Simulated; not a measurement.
Interaction energy ladder

The pair of H$_{2}$S (SMILES S, atoms 1–3) and CS$_{2}$ (SMILES S=C=S, atoms 4–6), both closed shells, in one local arrangement (a lower one may exist), relaxed at PBE0-D4/def2-TZVP:

| atom | x (Å) | y (Å) | z (Å) |
| --- | --- | --- | --- |
| S1 | -0.1221 | -0.1298 | -2.3097 |
| H2 | -0.1023 | -1.0424 | -1.3260 |
| H3 | -0.0495 | 0.8866 | -1.4366 |
| S4 | -0.0526 | -1.4435 | 1.7833 |
| C5 | 0.0913 | 0.0954 | 1.6933 |
| S6 | 0.2353 | 1.6339 | 1.5957 |

Program: an electronic-structure code. Basis: def2-TZVPPD, with def2-QZVPPD for the basis limit. Cores are frozen in the correlated methods. B3LYP uses VWN-RPA correlation. Extrapolation: Hartree–Fock as exp(−7.88 √X), correlation as X^−2.97. Interaction energies count from these two fragments, frozen as in the pair, with the counterpoise correction; negative means bound.

Task: What is the interaction energy by CCSD(T) at an estimated basis limit (MP2 extrapolated from triple and quadruple zeta, plus CCSD(T) − MP2 in triple zeta)? (Judge from chemistry; the value comes from the calculation.)

Result: Computed: -6.5 kJ/mol. Hartree–Fock alone gives 3.8 kJ/mol at the basis limit, so without correlation the pair would not bind at this distance. It counts from the two fragments frozen as in the pair.

The same quantity by other methods in triple zeta, and each one's difference from that estimate:
| method | E_int (kJ/mol) | difference |
| --- | --- | --- |
| PBE-D4 | -7.4 | -0.8 |
| revPBE-D4 | -6.6 | 0.0 |
| BLYP-D4 | -6.5 | 0.1 |
| r2SCAN-D4 | -5.4 | 1.1 |
| B97M-V | -5.6 | 1.0 |
| PBE0-D4 | -6.7 | -0.1 |
| B3LYP-D4 | -6.6 | -0.1 |
| HSE06-D4 | -6.7 | -0.1 |
| wB97X-V | -5.3 | 1.2 |
| wB97M-V | -5.2 | 1.3 |
| B2PLYP | -1.8 | 4.8 |
| HF | 3.9 | 10.5 |
| MP2 | -7.0 | -0.4 |
| CCSD | -3.3 | 3.2 |
| CCSD(T) | -5.0 | 1.6 |
Differences are method less estimate.

Basis-set superposition shift (counterpoise-corrected less uncorrected): CCSD(T) 1.9; MP2 1.8; HF 0.2; PBE0-D4 0.2; wB97M-V 0.2 kJ/mol.

No T1 diagnostic of these runs exceeds 0.021.

For scale, one of the runs: CCSD(T)/def2-TZVPPD, 224 basis functions, launched by `dft run in.yaml --threads 4 --pin off --events-out ev --progress --plain --max-ram 9574MiB`. Hardware: 4 CPU threads of an Intel Xeon Platinum 8488C, shared host. Wall time 27 s; peak host memory 3.2 GiB.
